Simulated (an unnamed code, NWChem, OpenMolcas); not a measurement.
**Computed against measured: dipole moment**

8 molecules with halogens; the dipole moment in D, computed less measured. Shapes, held fixed at every level: PBE0-D4/def2-TZVP. No vibrational averaging. Dipoles are compared by magnitude; molecules under 1 D, whose direction can flip, are left out. Programs: unnamed code, NWChem 7.3.0, OpenMolcas 26.06. A level may come from different programs for different species; with the same settings they agree closely. Measured values: NIST CCCBDB.

Levels: A = B3LYP/6-31G* (spherical functions); B = PBE0/def2-SVP; C = B3LYP-D4/def2-TZVPP.

```tsv
molecule	measured	A	B	C
SF2 (sulfur difluoride)	1.05	+0.09	+0.27	+0.07
NOF (nitrosyl fluoride)	1.81	-0.70	-0.56	-0.42
SCl2O2 (SMILES O=S(=O)(Cl)Cl)	1.81	-0.33	-0.18	+0.05
SO2F2 (sulfuryl fluoride)	1.12	+0.06	-0.08	+0.01
C2F3N (SMILES N#CC(F)(F)F)	1.33	+0.14	-0.05	+0.07
C2H2F2 (vinylidene fluoride)	1.38	-0.43	-0.31	-0.21
C2HF3 (SMILES FC=C(F)F)	1.40	-0.29	-0.19	-0.17
C2H4F2 (1,1-difluoroethane)	2.27	-0.33	-0.13	-0.07
```

(1) Sum up the errors.

Answers

(1) 
```
                             level           kind  mean error  mean absolute error  worst case
B3LYP/6-31G* (spherical functions)  global hybrid      -0.224                0.296         NOF
                     PBE0/def2-SVP  global hybrid      -0.154                0.221         NOF
               B3LYP-D4/def2-TZVPP  global hybrid      -0.084                0.134         NOF
```

On this set B3LYP-D4/def2-TZVPP has the smallest mean absolute error and B3LYP/6-31G* (spherical functions) the largest. B3LYP/6-31G* (spherical functions) is too low in 5 of 8; PBE0/def2-SVP is too low in 7 of 8; B3LYP-D4/def2-TZVPP is too low in 4 of 8. The levels differ in basis as well as in method. The tabulated values of NOF, C2F3N, C2HF3 are in doubt (older tables, estimates, or at odds with other calculations) and kept here. Over the 5 molecules whose values aren't doubted the mean absolute errors are A 0.248; B 0.194; C 0.082. The set is small.

Run times, on various AMD EPYC, Arm Neoverse and Intel Xeon processors (where recorded): B3LYP-D4/def2-TZVPP single point in the unnamed code (8 runs, 3 to 8 atoms), 0.55 to 3.7 s each on 2 to 4 threads; PBE0-D4/def2-TZVP vibrational analysis in the unnamed code (8 runs, 3 to 8 atoms), 2.9 to 87 s each on 2 to 4 threads. Each time covers all that its run computed. Some hosts were shared, and the unnamed code was a development build.
